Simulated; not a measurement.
# ClH4NSi: reaction (reductive elimination)

Wanted: the energy profile along the reaction (reductive elimination), from relaxed end points and a band of images. Meant to form: N2–H5; to break: Si1–N2, Si1–H5. The start is a guess near the saddle point, from which both ends are pulled out.

Method: RKS PBE0-D4/def2-SVP.

## Step 1: Starting point

Bond lengths: Si1–N2 2.020 Å, N2–H3 1.060 Å, N2–H4 1.060 Å, Si1–H5 1.660 Å, Si1–H6 1.459 Å, Si1–Cl7 2.128 Å. Angles: Si1–N2–H3 87.0°, Si1–N2–H4 151.6°, H3–N2–H4 120.0°, N2–Si1–H5 45.6°, N2–Si1–H6 122.7°, N2–Si1–Cl7 122.7°, H5–Si1–H6 121.5°, H5–Si1–Cl7 121.5°, H6–Si1–Cl7 109.5°.

As a file:

```xyz
7

Si    0.0000    0.0000    0.0000
N     1.1383    0.0000    1.6687
H     0.2613   -0.2713    2.1987
H     2.0153    0.2713    2.1987
H     1.6341    0.0000    0.2923
H    -0.6877    1.1914   -0.4862
Cl   -1.0032   -1.7381   -0.7093
```

## Step 2: A restrained relaxation towards end A

Springs on the bonds that form and break draw the guess towards this end; the thresholds are loose.

Contents of input.yaml:

```yaml
crystal:
  periodic: [false, false, false]
  atoms:
    - { symbol: Si, position_ang: [0.0, 0.0, 0.0] }
    - { symbol: "N", position_ang: [1.1383, 0.0, 1.6687] }
    - { symbol: H, position_ang: [0.2613, -0.2713, 2.1987] }
    - { symbol: H, position_ang: [2.0153, 0.2713, 2.1987] }
    - { symbol: H, position_ang: [1.6341, 0.0, 0.2923] }
    - { symbol: H, position_ang: [-0.6877, 1.1914, -0.4862] }
    - { symbol: Cl, position_ang: [-1.0032, -1.7381, -0.7093] }
basis:
  gaussian: { orbitals: def2-SVP }
hamiltonian:
  xc: pbe0
  dispersion: d4
relax:
  f_tol: 0.15
  max_steps: 25
  restrain:
    - { distance: [1, 4], at: 2.26, k: 30.0 }
    - { distance: [0, 1], at: 1.82, k: 30.0 }
    - { distance: [0, 4], at: 1.46, k: 30.0 }
```

The run is started by

```
> dft run input.yaml --threads 1 --pin off --max-ram 2048MiB --backend cpu --events-out ev --progress --plain --runs-dir out
```

What it wrote:

```text
Warning: RAYON_NUM_THREADS=1 ignored (pool sized by the plan → 1); use --threads N
The last accepted step is kept in <dir> (removed where the run ends without a failure and the disk answers)
Engine: dft, aarch64-unknown-linux-gnu
Functional definition: PBE0
  parameter a = 0.25
  parameter kappa = 0.804
  parameter beta = 0.06672455060314922
  exchange = (1 - a)*pbe_x(kappa = kappa, mu = beta*pi^2/3) + a*exact_x
  correlation = pbe_c(beta = beta)
726 factors; integrals over basis functions are off by at most 5.2e-4 eV
mean field evaluation 1: about -21928.8402 eV, gradient 5.3e1 eV
mean field evaluation 2: about -21883.0281 eV, gradient 1.2e2 eV
mean field evaluation 4: about -21934.9499 eV, gradient 7.3e0 eV
mean field evaluation 8: about -21935.1278 eV, gradient 3.2e-1 eV
mean field evaluation 16: about -21935.1282 eV, gradient 3.9e-5 eV
mean field -21935.12823733 eV, -806.1010945581 hartree, gradient 3.9e-5 eV, S^2 0.000000; 0 other end points of the search recorded, 0 dependent functions left out
the calculation of the forces begins
reference -21935.12825896 eV, -806.1010953529 hartree; 21, 21 occupied and 49, 49 virtual orbitals, 726 factors
relax step   1: F+E_penalty+E_count = -21935.23134102 eV  Δ(F+E_penalty+E_count) = +0.000e0 eV  max|allowed force component| = 5.465e0 eV/Å  E_restraint = 10.72879523 eV  max|allowed force component, restraints' pulls added| = 2.675e1 eV/Å  Δτ_max = 0.0000 Å  (28 SCF iters, accepted)
  distance N 1 - H 4 = 1.4630 Å
  distance Si 0 - N 1 = 2.0200 Å
  distance Si 0 - H 4 = 1.6600 Å
these checks for a lower state are left out or cut short: starts, cluster_reference, orbital_swaps, neighbouring_geometries, increment
726 factors; integrals over basis functions are off by at most 5.2e-4 eV
mean field -21936.89161198 eV, -806.1658973812 hartree, gradient 1.0e-5 eV, S^2 0.000000; 0 other end points of the search recorded, 0 dependent functions left out
the calculation of the forces begins
reference -21936.89163425 eV, -806.1658981994 hartree; 21, 21 occupied and 49, 49 virtual orbitals, 726 factors
relax step   2: F+E_penalty+E_count = -21936.99318014 eV  Δ(F+E_penalty+E_count) = -1.762e0 eV  max|allowed force component| = 4.565e0 eV/Å  E_restraint = 4.18208407 eV  max|allowed force component, restraints' pulls added| = 1.748e1 eV/Å  Δτ_max = 0.1949 Å  (30 SCF iters, accepted)
  distance N 1 - H 4 = 1.7640 Å
  distance Si 0 - N 1 = 1.9744 Å
  distance Si 0 - H 4 = 1.5548 Å
these checks for a lower state are left out or cut short: starts, cluster_reference, orbital_swaps, neighbouring_geometries, increment
726 factors; integrals over basis functions are off by at most 7.5e-4 eV
mean field -21938.30814080 eV, -806.2179538552 hartree, gradient 2.6e-5 eV, S^2 0.000000; 0 other end points of the search recorded, 0 dependent functions left out
the calculation of the forces begins
reference -21938.30816357 eV, -806.2179546920 hartree; 21, 21 occupied and 49, 49 virtual orbitals, 726 factors
relax step   3: F+E_penalty+E_count = -21938.41057820 eV  Δ(F+E_penalty+E_count) = -1.417e0 eV  max|allowed force component| = 3.866e0 eV/Å  E_restraint = 0.85520584 eV  max|allowed force component, restraints' pulls added| = 8.430e0 eV/Å  Δτ_max = 0.1946 Å  (27 SCF iters, accepted)
  distance N 1 - H 4 = 2.0389 Å
  distance Si 0 - N 1 = 1.8953 Å
  distance Si 0 - H 4 = 1.5097 Å
these checks for a lower state are left out or cut short: starts, cluster_reference, orbital_swaps, neighbouring_geometries, increment
726 factors; integrals over basis functions are off by at most 7.6e-4 eV
mean field evaluation 32: about -21939.6299 eV, gradient 9.2e0 eV
mean field -21939.83123968 eV, -806.2739267064 hartree, gradient 1.2e-5 eV, S^2 0.000000; 0 other end points of the search recorded, 0 dependent functions left out
the calculation of the forces begins
reference -21939.83126223 eV, -806.2739275351 hartree; 21, 21 occupied and 49, 49 virtual orbitals, 726 factors
relax step   4: F+E_penalty+E_count = -21939.93600997 eV  Δ(F+E_penalty+E_count) = -1.525e0 eV  max|allowed force component| = 1.838e0 eV/Å  E_restraint = 0.02668918 eV  max|allowed force component, restraints' pulls added| = 1.765e0 eV/Å  Δτ_max = 0.1912 Å  (28 SCF iters, accepted)
  distance N 1 - H 4 = 2.2528 Å
  distance Si 0 - N 1 = 1.7923 Å
  distance Si 0 - H 4 = 1.4909 Å
these checks for a lower state are left out or cut short: starts, cluster_reference, orbital_swaps, neighbouring_geometries, increment
726 factors; integrals over basis functions are off by at most 7.3e-4 eV
mean field -21940.34034338 eV, -806.2926359224 hartree, gradient 1.1e-5 eV, S^2 0.000000; 0 other end points of the search recorded, 0 dependent functions left out
the calculation of the forces begins
reference -21940.34036604 eV, -806.2926367552 hartree; 21, 21 occupied and 49, 49 virtual orbitals, 726 factors
relax step   5: F+E_penalty+E_count = -21940.44763590 eV  Δ(F+E_penalty+E_count) = -5.116e-1 eV  max|allowed force component| = 2.352e0 eV/Å  E_restraint = 0.10186556 eV  max|allowed force component, restraints' pulls added| = 1.265e0 eV/Å  Δτ_max = 0.1999 Å  (28 SCF iters, accepted)
  distance N 1 - H 4 = 2.3108 Å
  distance Si 0 - N 1 = 1.7554 Å
  distance Si 0 - H 4 = 1.4662 Å
these checks for a lower state are left out or cut short: starts, cluster_reference, orbital_swaps, neighbouring_geometries, increment
726 factors; integrals over basis functions are off by at most 7.3e-4 eV
mean field -21940.40015409 eV, -806.2948339255 hartree, gradient 7.2e-5 eV, S^2 0.000000; 0 other end points of the search recorded, 0 dependent functions left out
the calculation of the forces begins
reference -21940.40017662 eV, -806.2948347534 hartree; 21, 21 occupied and 49, 49 virtual orbitals, 726 factors
relax step   6: F+E_penalty+E_count = -21940.50739557 eV  Δ(F+E_penalty+E_count) = -5.976e-2 eV  max|allowed force component| = 1.773e0 eV/Å  E_restraint = 0.10198135 eV  max|allowed force component, restraints' pulls added| = 5.389e-1 eV/Å  Δτ_max = 0.0663 Å  (24 SCF iters, accepted)
  distance N 1 - H 4 = 2.3092 Å
  distance Si 0 - N 1 = 1.7539 Å
  distance Si 0 - H 4 = 1.4586 Å
these checks for a lower state are left out or cut short: starts, cluster_reference, orbital_swaps, neighbouring_geometries, increment
726 factors; integrals over basis functions are off by at most 7.1e-4 eV
mean field -21940.42703060 eV, -806.2958216189 hartree, gradient 1.6e-5 eV, S^2 0.000000; 0 other end points of the search recorded, 0 dependent functions left out
the calculation of the forces begins
reference -21940.42705296 eV, -806.2958224407 hartree; 21, 21 occupied and 49, 49 virtual orbitals, 726 factors
relax step   7: F+E_penalty+E_count = -21940.53392960 eV  Δ(F+E_penalty+E_count) = -2.653e-2 eV  max|allowed force component| = 1.668e0 eV/Å  E_restraint = 0.10031183 eV  max|allowed force component, restraints' pulls added| = 5.566e-1 eV/Å  Δτ_max = 0.1292 Å  (27 SCF iters, accepted)
  distance N 1 - H 4 = 2.3051 Å
  distance Si 0 - N 1 = 1.7519 Å
  distance Si 0 - H 4 = 1.4552 Å
these checks for a lower state are left out or cut short: starts, cluster_reference, orbital_swaps, neighbouring_geometries, increment
726 factors; integrals over basis functions are off by at most 7.2e-4 eV
mean field evaluation 64: about -21940.4437 eV, gradient 2.4e-5 eV
mean field -21940.44372767 eV, -806.2964352248 hartree, gradient 2.4e-5 eV, S^2 0.000000; 0 other end points of the search recorded, 0 dependent functions left out
the calculation of the forces begins
reference -21940.44375002 eV, -806.2964360462 hartree; 21, 21 occupied and 49, 49 virtual orbitals, 726 factors
relax step   8: F+E_penalty+E_count = -21940.55051519 eV  Δ(F+E_penalty+E_count) = -1.659e-2 eV  max|allowed force component| = 1.893e0 eV/Å  E_restraint = 0.08907870 eV  max|allowed force component, restraints' pulls added| = 2.985e-1 eV/Å  Δτ_max = 0.1206 Å  (27 SCF iters, accepted)
  distance N 1 - H 4 = 2.3022 Å
  distance Si 0 - N 1 = 1.7557 Å
  distance Si 0 - H 4 = 1.4553 Å
these checks for a lower state are left out or cut short: starts, cluster_reference, orbital_swaps, neighbouring_geometries, increment
726 factors; integrals over basis functions are off by at most 7.1e-4 eV
mean field -21940.44863456 eV, -806.2966155498 hartree, gradient 7.7e-5 eV, S^2 0.000000; 0 other end points of the search recorded, 0 dependent functions left out
the calculation of the forces begins
reference -21940.44865702 eV, -806.2966163752 hartree; 21, 21 occupied and 49, 49 virtual orbitals, 726 factors
relax step   9: F+E_penalty+E_count = -21940.55517483 eV  Δ(F+E_penalty+E_count) = -4.660e-3 eV  max|allowed force component| = 1.654e0 eV/Å  E_restraint = 0.08129244 eV  max|allowed force component, restraints' pulls added| = 7.271e-2 eV/Å  Δτ_max = 0.0776 Å  (24 SCF iters, accepted)
  distance N 1 - H 4 = 2.3019 Å
  distance Si 0 - N 1 = 1.7596 Å
  distance Si 0 - H 4 = 1.4563 Å
726 factors; integrals over basis functions are off by at most 7.1e-4 eV
mean field -21940.44863456 eV, -806.2966155498 hartree, gradient 7.7e-5 eV, S^2 0.000000; 1 other end points of the search recorded, 0 dependent functions left out
the calculation of the forces begins
reference -21940.44865702 eV, -806.2966163752 hartree; 21, 21 occupied and 49, 49 virtual orbitals, 726 factors
Total energy: -21940.55519729 eV, -806.3005316579 hartree
Atom 0 at     0.286648     0.039706     0.086267 Å, force     0.651146     0.038240     1.654305 eV/Å
Atom 1 at     0.812122     0.140300     1.762523 Å, force    -1.006170    -0.049636    -0.629981 eV/Å
Atom 2 at     0.170398     0.068970     2.545548 Å, force     0.040995    -0.029481     0.055784 eV/Å
Atom 3 at     1.689626    -0.329802     1.958979 Å, force    -0.041020    -0.006139     0.049500 eV/Å
Atom 4 at     1.664394     0.135241    -0.375757 Å, force     0.344612     0.015903    -1.130016 eV/Å
Atom 5 at    -0.656211     1.126126    -0.270926 Å, force     0.011346     0.016527    -0.000326 eV/Å
Atom 6 at    -0.608876    -1.727240    -0.543734 Å, force    -0.000908     0.014585     0.000733 eV/Å
Dipole moment:     0.097864     0.099967     0.286510 e Å
```

Wall time 19 s (1 thread of Arm Neoverse V2, shared host); peak memory 0.14 GiB.

Step by step:

```csv
step,energy from step 1 (eV),largest force component (eV/Å)
1,0.0000,5.4648
2,-1.7618,4.5652
3,-3.1792,3.8662
4,-4.7047,1.8384
5,-5.2163,2.3520
6,-5.2761,1.7727
7,-5.3026,1.6679
8,-5.3192,1.8930
9,-5.3238,1.6543
```

Step 1 is the start. Energies and forces in the table leave out the springs, which the log lists apart; the run stops on the force with the springs' pull added.

After: Bond lengths: Si1–N2 1.760 Å, N2–H3 1.015 Å, N2–H4 1.015 Å, Si1–H5 1.456 Å, Si1–H6 1.482 Å, Si1–Cl7 2.079 Å. Angles: Si1–N2–H3 122.8°, Si1–N2–H4 114.6°, H3–N2–H4 111.4°, N2–Si1–H5 90.9°, N2–Si1–H6 112.2°, N2–Si1–Cl7 117.8°, H5–Si1–H6 118.5°, H5–Si1–Cl7 111.5°, H6–Si1–Cl7 106.0°.

## Step 3: End point A

It starts where the restrained run ended.

Contents of input.yaml:

```yaml
crystal:
  periodic: [false, false, false]
  atoms:
    - { symbol: Si, position_ang: [0.286648, 0.039706, 0.086267] }
    - { symbol: "N", position_ang: [0.812122, 0.1403, 1.762523] }
    - { symbol: H, position_ang: [0.170398, 0.06897, 2.545548] }
    - { symbol: H, position_ang: [1.689626, -0.329802, 1.958979] }
    - { symbol: H, position_ang: [1.664394, 0.135241, -0.375757] }
    - { symbol: H, position_ang: [-0.656211, 1.126126, -0.270926] }
    - { symbol: Cl, position_ang: [-0.608876, -1.72724, -0.543734] }
basis:
  gaussian: { orbitals: def2-SVP }
hamiltonian:
  xc: pbe0
  dispersion: d4
relax:
  f_tol: 0.03
  max_steps: 50
```

The run is started by

```
> dft run input.yaml --threads 1 --pin off --max-ram 2048MiB --backend cpu --events-out ev --progress --plain --runs-dir out
```

What it wrote, cut to the lines that bear on the results:

```text
Warning: RAYON_NUM_THREADS=1 ignored (pool sized by the plan → 1); use --threads N
[...]
[... 1 set-up line as earlier in the session ...]
[...]
723 factors; integrals over basis functions are off by at most 3.2e-4 eV
[...]
mean field -21940.44865220 eV, -806.2966161980 hartree, gradient 2.2e-5 eV, S^2 0.000000; 0 other end points of the search recorded, 0 dependent functions left out
[...]
reference -21940.44867447 eV, -806.2966170165 hartree; 21, 21 occupied and 49, 49 virtual orbitals, 723 factors
[...]
Atom 2 at     0.090826     0.162719     2.485707 Å, force     0.002079     0.008758     0.008800 eV/Å
Atom 3 at     1.603723    -0.432518     2.106889 Å, force     0.020765    -0.012596     0.018860 eV/Å
Atom 4 at     1.611260     0.189333    -0.692721 Å, force     0.022391    -0.011784    -0.003011 eV/Å
Atom 5 at    -0.614704     1.116194    -0.148034 Å, force    -0.020175     0.016629     0.007082 eV/Å
Atom 6 at    -0.524162    -1.737218    -0.486032 Å, force     0.003853    -0.016765    -0.002881 eV/Å
Dipole moment:     0.155148     0.130329     0.381401 e Å
```

Wall time 11 s (1 thread of Arm Neoverse V2, shared host); peak memory 0.14 GiB.

The steps of the relaxation:

| step | energy from step 1 (eV) | largest force component (eV/Å) |
| --- | --- | --- |
| 1 | 0.0000 | 1.6543 |
| 2 | -0.1833 | 0.7751 |
| 3 | -0.2107 | 0.2567 |
| 4 | -0.2228 | 0.2282 |
| 5 | -0.2275 | 0.0224 |

Step 1 is the start.

After: Bond lengths: Si1–N2 1.714 Å, N2–H3 1.014 Å, N2–H4 1.014 Å, Si1–H5 1.485 Å, Si1–H6 1.485 Å, Si1–Cl7 2.087 Å. Angles: Si1–N2–H3 119.7°, Si1–N2–H4 119.5°, H3–N2–H4 110.8°, N2–Si1–H5 108.3°, N2–Si1–H6 108.5°, N2–Si1–Cl7 115.1°, H5–Si1–H6 112.7°, H5–Si1–Cl7 106.4°, H6–Si1–Cl7 106.0°.

[end of part 1 of 4]
